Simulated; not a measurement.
# BH4 (doublet): inputs that go wrong at distance B1–H4 along a hydrogen transfer = 1.110 Å

2 inputs are run for BH4 (doublet) as typed; the log has to tell whether the result can be used and what must change.

Program: an electronic-structure code, Gaussian basis. Level of theory: the settings change from run to run. These are calculated values, not measurements.

## (1) What is computed

The geometry derives from fragments relaxed apart (PBE0/def2-TZVP) and kept rigid, so it is no stationary point. A hydrogen atom is moved between rigid fragments.

5 atoms, charge 0, spin multiplicity 2.

Atoms are counted from 1 here; the program's logs count them from 0.

Bond lengths: B1–H2 1.193 Å, B1–H3 1.193 Å, B1–H4 1.110 Å. Angles: H2–B1–H3 120.0°, H2–B1–H4 120.0°, H3–B1–H4 120.0°.

## (2) Try 1

in.yaml reads:

```yaml
crystal:
  periodic: [false, false, false]
  atoms:
    - {symbol: B, position_ang: [-0.145495, 0.000000, 0.000000]}
    - {symbol: H, position_ang: [-0.742228, 1.033571, 0.000000]}
    - {symbol: H, position_ang: [-0.742228, -1.033571, 0.000000]}
    - {symbol: H, position_ang: [0.964505, 0.000000, 0.000000]}
    - {symbol: H, position_ang: [2.080505, 0.000000, 0.000000]}
basis:
  gaussian: {orbitals: cc-pVDZ}
magnetization: {spin_polarized: false, initial_magnetization: 1}
correlation: {method: fic_mrcisd_q, electrons: outside_noble_gas}
```

On the command line:

```sh
> dft run in.yaml --threads 1 --pin off --events-out ev --progress --plain --max-ram 2393MiB
```

Standard output:

```text
Error: this correlation method needs an active space: name one as the reference
```

Run time: 0.03 s. Hardware: 1 thread of Intel Xeon Platinum 8259CL at 2.50GHz, shared host.

What is wrong: The run was refused. This method needs an active space and has none. Cure: add an active_space block.

## (3) Try 2

in.yaml reads:

```yaml
crystal:
  periodic: [false, false, false]
  atoms:
    - {symbol: B, position_ang: [-0.145495, 0.000000, 0.000000]}
    - {symbol: H, position_ang: [-0.742228, 1.033571, 0.000000]}
    - {symbol: H, position_ang: [-0.742228, -1.033571, 0.000000]}
    - {symbol: H, position_ang: [0.964505, 0.000000, 0.000000]}
    - {symbol: H, position_ang: [2.080505, 0.000000, 0.000000]}
basis:
  gaussian: {orbitals: 6-31G}
magnetization: {spin_polarized: false, initial_magnetization: 1}
correlation: {method: fic_mrcisd_q, electrons: valence, active_space: {window: {electrons: 3, orbitals: 3}, states: [{multiplicity: 2, weights: [1, 1]}], root: 2}}
scf: {lower_state_search: full}
```

Launched as before.

Standard output:

```text
Error: the active space averages no state 2, counted from zero
```

It took 0.03 s on 1 thread of Intel Xeon Platinum 8259CL at 2.50GHz, shared host.

Diagnosis: The run was refused. The root asked for lies beyond the states averaged. To mend it, average more states or name a lower root.

## (4) How the runs ended

| try | level | ended | cause | time |
| --- | --- | --- | --- | --- |
| 1 | 'fic_mrcisd_q'/cc-pVDZ | refused | this method needs an active space and has none | 0.03 s |
| 2 | MRCISD+Q(3,3)/6-31G | refused | the root asked for lies beyond the states averaged | 0.03 s |

2 refused.
